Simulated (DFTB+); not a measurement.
# C4H5O− (SMILES C#CCC[O-]) at DFTB2-D4

Aim: the energy change on altering one bond length of C4H5O− at DFTB2-D4, from 2 runs. 

The calculation is run with DFTB+ 25.1.

6 further runs of the same task are left out: 6 set aside as unsound or not needed.

**1. The structure to begin with**

C4H5O− has 10 atoms, charge -1, and is taken as a singlet. As SMILES, `C#CCC[O-]`. Geometry: relaxed at GFN2-xTB. This is one conformer, not always the lowest.

Bond lengths: C1–C2 1.202 Å, C2–C3 1.430 Å, C3–C4 1.630 Å, C4–O5 1.285 Å, C1–H6 1.050 Å, C3–H7 1.097 Å, C3–H8 1.093 Å, C4–H9 1.155 Å, C4–H10 1.148 Å. Some angles: C1–C2–C3 177.8°, C2–C3–C4 112.6°, C3–C4–O5 116.0°, C2–C1–H6 177.5°, C2–C3–H7 109.6°, C2–C3–H8 110.3°, C4–C3–H7 108.3°, C4–C3–H8 106.5°, C3–C4–H9 101.2°, C3–C4–H10 103.5°.

**2. Energy and forces at DFTB2-D4**

Input file start.gen:

```
10 C
C O H
   1  1     -2.207500      0.576120     -0.322470
   2  1     -1.192760     -0.016730     -0.069710
   3  1      0.031070     -0.678550      0.259090
   4  1      1.343420      0.232170     -0.065670
   5  2      1.714640      0.266810     -1.294880
   6  3     -3.071570      1.116860     -0.575920
   7  3      0.039690     -0.927250      1.327760
   8  3      0.136350     -1.594110     -0.328480
   9  3      2.117740     -0.221230      0.662290
  10  3      1.088910      1.245900      0.407990
```

Input file dftb_in.hsd:

```
Geometry = GenFormat {
  <<< "start.gen"
}
Hamiltonian = DFTB {
  SCC = Yes
  SlaterKosterFiles = Type2FileNames {
    Prefix = "slakos/"
    Separator = ""
    Suffix = ".spl"
    LowerCaseTypeName = Yes
  }
  MaxAngularMomentum = {
    C = "p"
    O = "p"
    H = "s"
  }
  Charge = -1
  SCCTolerance = 1e-08
  MaxSCCIterations = 300
  Filling = Fermi {
    Temperature [Kelvin] = 300
  }
  SpinPolarisation = Colinear {
    UnpairedElectrons = 0
  }
  SpinConstants = {
    ShellResolvedSpin = No
    C = -0.023
    O = -0.028
    H = -0.072
  }
  Dispersion = DftD4 {
    s6 = 1.0
    s8 = 1.2916225
    s9 = 0.0
    a1 = 0.5965326
    a2 = 4.8778602
  }
}
Analysis = {
  PrintForces = Yes
}
Options = {
  WriteResultsTag = Yes
}
ParserOptions = {
  ParserVersion = 14
}
```

Launch:

```sh
dftb+ > dftb.out
```

Output:

```text
|  DFTB+ development version (commit: a23bfb2)

Reading input file 'dftb_in.hsd'
Parser version: 14

--------------------------------------------------------------------------------
Reading SK-files:
./slakos/cc.spl
./slakos/co.spl
./slakos/ch.spl
./slakos/oo.spl
./slakos/oh.spl
./slakos/hh.spl
Done.

Processed input in HSD format written to 'dftb_pin.hsd'

Starting initialization...
--------------------------------------------------------------------------------
WARNING!
-> Dipole printed for a charged system : origin dependent quantity
OpenMP threads:              1
Chosen random seed:          1240993824
Current stacksize:           unlimited
Mode:                        Static calculation
Self consistent charges:     Yes
SCC-tolerance:                 0.100000E-07
Max. scc iterations:                    300
Shell resolved Hubbard:      No
Spin polarisation:           Yes
Nr. of up electrons:            14.000000
Nr. of down electrons:          14.000000
Periodic boundaries:         No
Electronic solver:           Relatively robust
Mixer:                       Broyden mixer
Mixing parameter:                  0.200000
Nr. of chrg. vec. in memory:            300
Max. SCC-cycles:                        300
Electronic temperature:              0.950045E-03 H      0.258520E-01 eV
Initial charges:             Set automatically (system chrg:  -0.100E+01)
Included shells:             C:  s, p
                             O:  s, p
                             H:  s
Using DFT-D4 dispersion corrections
Spin coupling constants:     C   1(s)-1(s):  -0.230000E-01
                             C   1(s)-2(p):  -0.230000E-01
                             C   2(p)-1(s):  -0.230000E-01
                             C   2(p)-2(p):  -0.230000E-01
                             O   1(s)-1(s):  -0.280000E-01
                             O   1(s)-2(p):  -0.280000E-01
                             O   2(p)-1(s):  -0.280000E-01
                             O   2(p)-2(p):  -0.280000E-01
                             H   1(s)-1(s):  -0.720000E-01
Extra options:
                             Mulliken analysis
                             Force calculation
Force type                   original

--------------------------------------------------------------------------------

***  Geometry step: 0

 iSCC Total electronic   Diff electronic      SCC error
    1   -0.12285394E+02    0.00000000E+00    0.60991412E+00
    2   -0.12061778E+02   -0.12285394E+02    0.60620546E+00
    3   -0.12327884E+02    0.22361639E+00    0.17075073E+00
    4   -0.12338863E+02   -0.26610590E+00    0.70699363E-01
    5   -0.12341539E+02   -0.10979281E-01    0.18106822E-01
    6   -0.12341659E+02   -0.26759700E-02    0.30941502E-02
    7   -0.12341660E+02   -0.11972497E-03    0.16486376E-02
    8   -0.12341660E+02   -0.82223013E-06    0.53617882E-03
    9   -0.12341660E+02   -0.17256813E-06    0.16834662E-03
   10   -0.12341660E+02   -0.21162686E-06    0.74696607E-04
   11   -0.12341660E+02   -0.70913515E-08    0.68793617E-05
   12   -0.12341660E+02   -0.40154315E-08    0.98694821E-06
   13   -0.12341660E+02   -0.28126834E-10    0.20777994E-06
   14   -0.12341660E+02   -0.68034467E-12    0.25768136E-07
   15   -0.12341660E+02   -0.31974423E-13    0.15387696E-08

Total Energy:                      -11.9707087389 H         -325.7396 eV
Extrapolated to 0K:                -11.9707087389 H         -325.7396 eV
Total Mermin free energy:          -11.9707087389 H         -325.7396 eV
Force related energy:              -11.9707087389 H         -325.7396 eV

--------------------------------------------------------------------------------
--------------------------------------------------------------------------------
SCC                                    +       0.01 ( 83.0%)       0.01 ( 85.7%)
--------------------------------------------------------------------------------
Missing                                +       0.00 ( 17.0%)       0.00 ( 14.3%)
Total                                  =       0.01 (100.0%)       0.01 (100.0%)
--------------------------------------------------------------------------------
```

detailed.out:

```text
Fermi distribution function

Calculation with static geometry

********************************************************************************
 iSCC Total electronic   Diff electronic      SCC error
   15   -0.12341660E+02   -0.31974423E-13    0.15387696E-08
********************************************************************************

 Total charge:    -1.00000000

 Atomic gross charges (e)
 Atom           Charge
    1      -0.37536579
    2       0.01410825
    3      -0.13422907
    4       0.28535509
    5      -0.74514266
    6       0.12332144
    7       0.01575562
    8       0.04854183
    9      -0.12550185
   10      -0.10684287

Nr. of electrons (up):     14.00000000
Atom populations (up)
 Atom       Population
    1       2.18768290
    2       1.99294587
    3       2.06711453
    4       1.85732245
    5       3.37257133
    6       0.43833928
    7       0.49212219
    8       0.47572908
    9       0.56275093
   10       0.55342143

l-shell populations (up)
 Atom Sh.   l       Population
[... 106 lines left out ...]
Band energy:                        -2.4805865310 H          -67.5002 eV
[... 5 lines left out ...]
Spin  down
Fermi level:                         0.1604244088 H            4.3654 eV
Band energy:                        -2.4805865310 H          -67.5002 eV
TS:                                  0.0000000000 H            0.0000 eV
Band free energy (E-TS):            -2.4805865310 H          -67.5002 eV
Extrapolated E(0K):                 -2.4805865310 H          -67.5002 eV
Input / Output electrons (down):     14.0000000000     14.0000000000

Energy H0:                         -12.5241804220 H         -340.8003 eV
Energy SCC:                          0.1825205062 H            4.9666 eV
Energy SPIN:                         0.0000000000 H            0.0000 eV
Total Electronic energy:           -12.3416599159 H         -335.8337 eV
Repulsive energy:                    0.3742528450 H           10.1839 eV
Dispersion energy:                  -0.0033016681 H           -0.0898 eV
Total energy:                      -11.9707087389 H         -325.7396 eV
Extrapolated to 0:                 -11.9707087389 H         -325.7396 eV
Total Mermin free energy:          -11.9707087389 H         -325.7396 eV
Force related energy:              -11.9707087389 H         -325.7396 eV

Non-constrained calculation

SCC converged

Total Forces
    1     -0.014742966087      0.006965393915     -0.002241136132
    2      0.014174697283     -0.011593844473      0.005000860820
    3     -0.002642933866     -0.002191670403     -0.001254810138
[... 6 lines of this table left out ...]
   10     -0.004589993805      0.018025345776      0.015128708083

Maximal derivative component:        0.264489E-01 au

Warning: dipole moment is not defined absolutely!
Dipole moment:   -1.58802539   -0.60013851    1.58483063 au
Dipole moment:   -4.03635825   -1.52540007    4.02823798 Debye
```

Wall time 0.06 s (1 thread of Intel Xeon Platinum 8375C at 2.90GHz (Ice Lake), shared host).

**3. The distorted shape**

Input file mol.xyz:

```xyz
10

C     -2.263187     0.570924    -0.138074
C     -1.248447    -0.021926     0.114686
C     -0.024617    -0.683746     0.443486
C      1.287733     0.226974     0.118726
O      1.714640     0.266810    -1.294880
H     -3.127257     1.111664    -0.391524
H     -0.015997    -0.932446     1.512156
H      0.080663    -1.599306    -0.144084
H      2.062053    -0.226426     0.846686
H      1.033223     1.240704     0.592386
```

dftb_in.hsd, as its differences from that of step 2:

```diff
@@ -1,4 +1,6 @@
-Geometry = GenFormat {
-  <<< "start.gen"
+# DFTB2 energy and gradient
+Geometry = xyzFormat {
+  <<< "mol.xyz"
 }
+
 Hamiltonian = DFTB {
@@ -11,3 +13,3 @@
   }
-  MaxAngularMomentum = {
+  MaxAngularMomentum {
     C = "p"
@@ -25,3 +27,3 @@
   }
-  SpinConstants = {
+  SpinConstants {
     ShellResolvedSpin = No
@@ -39,10 +41,11 @@
 }
-Analysis = {
+
+Analysis {
   PrintForces = Yes
 }
-Options = {
+
+Options {
   WriteResultsTag = Yes
 }
-ParserOptions = {
-  ParserVersion = 14
-}
+
+InputVersion = 25.1
```

Launch:

```sh
dftb+ > output.log
```

Output:

```text
|  DFTB+ development version (commit: a23bfb2)

Reading input file 'dftb_in.hsd'
Parser version: 14

--------------------------------------------------------------------------------
Reading SK-files:
./slakos/cc.spl
./slakos/co.spl
./slakos/ch.spl
./slakos/oo.spl
./slakos/oh.spl
./slakos/hh.spl
Done.

Processed input in HSD format written to 'dftb_pin.hsd'

Starting initialization...
--------------------------------------------------------------------------------
WARNING!
-> Dipole printed for a charged system : origin dependent quantity
OpenMP threads:              1
Chosen random seed:          1240994010
Current stacksize:           unlimited
Mode:                        Static calculation
Self consistent charges:     Yes
SCC-tolerance:                 0.100000E-07
Max. scc iterations:                    300
Shell resolved Hubbard:      No
Spin polarisation:           Yes
Nr. of up electrons:            14.000000
Nr. of down electrons:          14.000000
Periodic boundaries:         No
Electronic solver:           Relatively robust
Mixer:                       Broyden mixer
Mixing parameter:                  0.200000
Nr. of chrg. vec. in memory:            300
Max. SCC-cycles:                        300
Electronic temperature:              0.950045E-03 H      0.258520E-01 eV
[... 1 set-up line as earlier in the session ...]
Included shells:             C:  s, p
                             O:  s, p
                             H:  s
Using DFT-D4 dispersion corrections
Spin coupling constants:     C   1(s)-1(s):  -0.230000E-01
                             C   1(s)-2(p):  -0.230000E-01
                             C   2(p)-1(s):  -0.230000E-01
                             C   2(p)-2(p):  -0.230000E-01
                             O   1(s)-1(s):  -0.280000E-01
                             O   1(s)-2(p):  -0.280000E-01
                             O   2(p)-1(s):  -0.280000E-01
                             O   2(p)-2(p):  -0.280000E-01
                             H   1(s)-1(s):  -0.720000E-01
Extra options:
                             Mulliken analysis
                             Force calculation
Force type                   original

--------------------------------------------------------------------------------

***  Geometry step: 0

 iSCC Total electronic   Diff electronic      SCC error
    1   -0.12176201E+02    0.00000000E+00    0.60184852E+00
    2   -0.74721815E+01   -0.12176201E+02    0.21587701E+01
    3   -0.12142346E+02    0.47040198E+01    0.49275351E+00
    4   -0.12201463E+02   -0.46701645E+01    0.31431623E+00
    5   -0.12250771E+02   -0.59116536E-01    0.12511845E+00
    6   -0.12262796E+02   -0.49308124E-01    0.28307569E-01
    7   -0.12262600E+02   -0.12025035E-01    0.25742652E-01
    8   -0.12262967E+02    0.19534864E-03    0.15403710E-01
    9   -0.12263115E+02   -0.36624883E-03    0.38408938E-02
   10   -0.12263124E+02   -0.14820767E-03    0.20161093E-02
   11   -0.12263126E+02   -0.90597308E-05    0.79977445E-03
   12   -0.12263127E+02   -0.24705498E-05    0.27871645E-03
   13   -0.12263127E+02   -0.43961059E-06    0.22755190E-04
   14   -0.12263127E+02   -0.51741036E-07    0.23592278E-05
   15   -0.12263127E+02   -0.38875925E-09    0.12680147E-05
   16   -0.12263127E+02   -0.43982595E-11    0.11490382E-05
   17   -0.12263127E+02   -0.26467717E-12    0.67609691E-07
   18   -0.12263127E+02   -0.87041485E-12    0.66469953E-07
   19   -0.12263127E+02   -0.17763568E-14    0.42810751E-08

Total Energy:                      -11.9560545691 H         -325.3408 eV
Extrapolated to 0K:                -11.9560545691 H         -325.3408 eV
Total Mermin free energy:          -11.9560545691 H         -325.3408 eV
Force related energy:              -11.9560545691 H         -325.3408 eV

--------------------------------------------------------------------------------
--------------------------------------------------------------------------------
SCC                                    +       0.01 ( 87.1%)       0.01 ( 88.2%)
--------------------------------------------------------------------------------
Missing                                +       0.00 ( 12.9%)       0.00 ( 11.8%)
Total                                  =       0.02 (100.0%)       0.02 (100.0%)
--------------------------------------------------------------------------------
```

detailed.out:

```text
Fermi distribution function

Calculation with static geometry

********************************************************************************
 iSCC Total electronic   Diff electronic      SCC error
   19   -0.12263127E+02   -0.17763568E-14    0.42810751E-08
********************************************************************************

 Total charge:    -1.00000000

 Atomic gross charges (e)
 Atom           Charge
    1      -0.35926463
    2       0.01238503
    3      -0.09878259
    4       0.17512659
    5      -0.78596974
    6       0.12660865
    7       0.01557071
    8       0.05455754
    9      -0.07883320
   10      -0.06139836

Nr. of electrons (up):     14.00000000
Atom populations (up)
 Atom       Population
    1       2.17963231
    2       1.99380749
    3       2.04939130
    4       1.91243670
    5       3.39298487
    6       0.43669568
    7       0.49221465
    8       0.47272123
    9       0.53941660
   10       0.53069918

l-shell populations (up)
 Atom Sh.   l       Population
[... 106 lines left out ...]
Band energy:                        -2.4443708465 H          -66.5147 eV
[... 5 lines left out ...]
Spin  down
Fermi level:                         0.1649629314 H            4.4889 eV
Band energy:                        -2.4443708465 H          -66.5147 eV
TS:                                  0.0000000000 H            0.0000 eV
Band free energy (E-TS):            -2.4443708465 H          -66.5147 eV
Extrapolated E(0K):                 -2.4443708465 H          -66.5147 eV
Input / Output electrons (down):     14.0000000000     14.0000000000

Energy H0:                         -12.4619576737 H         -339.1071 eV
Energy SCC:                          0.1988308391 H            5.4105 eV
Energy SPIN:                         0.0000000000 H            0.0000 eV
Total Electronic energy:           -12.2631268346 H         -333.6967 eV
Repulsive energy:                    0.3103392899 H            8.4448 eV
Dispersion energy:                  -0.0032670245 H           -0.0889 eV
Total energy:                      -11.9560545691 H         -325.3408 eV
Extrapolated to 0:                 -11.9560545691 H         -325.3408 eV
Total Mermin free energy:          -11.9560545691 H         -325.3408 eV
Force related energy:              -11.9560545691 H         -325.3408 eV

Non-constrained calculation

SCC converged

Total Forces
    1     -0.011863613212      0.005142657062     -0.001252939730
    2      0.008955895887     -0.007230844725      0.003176083790
    3      0.021748931994      0.009271076952     -0.012393257240
[... 6 lines of this table left out ...]
   10      0.002044571999      0.003676235894     -0.001000661082

Maximal derivative component:        0.656289E-01 au

Warning: dipole moment is not defined absolutely!
Dipole moment:   -1.77609424   -0.61822695    1.71727153 au
Dipole moment:   -4.51438162   -1.57137630    4.36486921 Debye
```

Run time: 0.08 s. Hardware: 1 thread of Intel Xeon Platinum 8375C at 2.90GHz (Ice Lake), shared host.

**4. What came out**

At DFTB2-D4:

| quantity | value |
| --- | --- |
| first shape: total energy | -11.97071 Eh |
| first shape: HOMO energy | 2.85 eV |
| first shape: LUMO energy | 5.88 eV |
| first shape: HOMO–LUMO gap | 3.03 eV |
| first shape: dispersion energy | -8.67 kJ/mol |
| first shape: largest force on an atom | 1.486 eV/Å |
| distorted shape: total energy | -11.95605 Eh |
| distorted shape: HOMO energy | 3.34 eV |
| distorted shape: LUMO energy | 5.63 eV |
| distorted shape: HOMO–LUMO gap | 2.29 eV |
| distorted shape: dispersion energy | -8.58 kJ/mol |
| distorted shape: largest force on an atom | 3.552 eV/Å |
| energy change with the C4–O5 bond stretched from 1.285 to 1.477 Å | 0.399 eV |

**Reading.** With the C4–O5 bond stretched from 1.285 to 1.477 Å the energy rises by 0.40 eV (38.5 kJ/mol). The first shape isn't relaxed at this level, so the change isn't measured from a minimum. The largest force (first shape) is 1.49 eV/Å: the shape isn't a stationary point for this species at this level. The HOMO (first shape) lies at positive energy, 2.85 eV: the electron is unbound at this level or held by a compact basis; values depend on the basis. Mulliken charges (distorted shape) run from -0.79 on O5 to +0.18 on C4. The HOMO (distorted shape) lies at positive energy, 3.34 eV: the electron is unbound at this level or held by a compact basis; values depend on the basis.
